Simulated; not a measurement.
Born–Oppenheimer molecular dynamics of BFH$_{4}$ (6 atoms, charge 0, multiplicity 1). It starts at the highest image of a converged band, a first-order saddle point between two minima.

Theory: RKS PBE/def2-SVP.

* ensemble: NVE (velocity Verlet)
* time step: 0.5 fs
* steps asked: 200
* starting velocities drawn for: 100 K
* seed: 7171

First frame:

```xyz
6
Properties=species:S:1:pos:R:3
B -0.293 0.130 -0.260
F 1.349 0.140 0.013
H -0.534 -0.558 -1.226
H -0.732 1.246 -0.101
H 0.651 -0.386 0.733
H -0.441 -0.572 0.841
```

Task: What does the run give?

Result: All steps were run.

```json
{
 "steps done": "200",
 "time covered": "100 fs",
 "mean temperature over the second half": "124 K",
 "spread of the potential energy over the second half": "1.5 meV per atom",
 "mean potential energy of the second half above the start": "-2.1 meV per atom"
}
```

The conserved energy stayed within 0.041 meV per atom of its start (net change 0.036 meV per atom), so the integration is sound. A run of 0.1 ps of so small a system gives no equilibrium averages. The orbitals stay closed-shell, which can raise the energy where a bond breaks towards radicals; this wasn't checked here.

Task: What happens to the structure?

Result: The step under study would form B1–H6, F2–H5 and break B1–F2, H5–H6. These pairs go: B1–H6 1.31 → 1.24 Å, F2–H5 1.13 → 0.96 Å, B1–F2 1.66 → 2.19 Å, H5–H6 1.11 → 2.43 Å. In the last frame they stand as after the step (other bonds may differ from the relaxed reactants and products). It ends as BH3 + FH. Pairs count as bonded within 1.25 times the sum of covalent radii (0.12 Å more for H–H). Another seed would give other details.

Task: How do temperature and energy run in time?

Result: 
| time (fs) | T (K) | potential energy less start (eV) | conserved less start (meV/atom) |
| --- | --- | --- | --- |
| 0.0 | 100 | 0.000 | 0.00 |
| 5.0 | 43 | 0.029 | 0.02 |
| 10.0 | 30 | 0.036 | 0.02 |
| 15.0 | 84 | 0.008 | 0.02 |
| 20.0 | 179 | -0.041 | 0.02 |
| 25.0 | 280 | -0.093 | 0.00 |
| 30.0 | 330 | -0.119 | 0.01 |
| 35.0 | 323 | -0.115 | 0.03 |
| 40.0 | 285 | -0.095 | 0.03 |
| 45.0 | 252 | -0.078 | 0.00 |
| 50.0 | 183 | -0.043 | 0.00 |
| 55.0 | 125 | -0.013 | 0.01 |
| 60.0 | 108 | -0.004 | 0.01 |
| 65.0 | 102 | -0.001 | 0.02 |
| 70.0 | 109 | -0.004 | 0.02 |
| 75.0 | 120 | -0.010 | 0.01 |
| 80.0 | 121 | -0.011 | 0.01 |
| 85.0 | 128 | -0.014 | 0.00 |
| 90.0 | 144 | -0.023 | 0.00 |
| 95.0 | 135 | -0.018 | 0.02 |
| 100.0 | 120 | -0.010 | 0.04 |

Time of the run: 2.3 min on 1 CPU thread of a shared host.
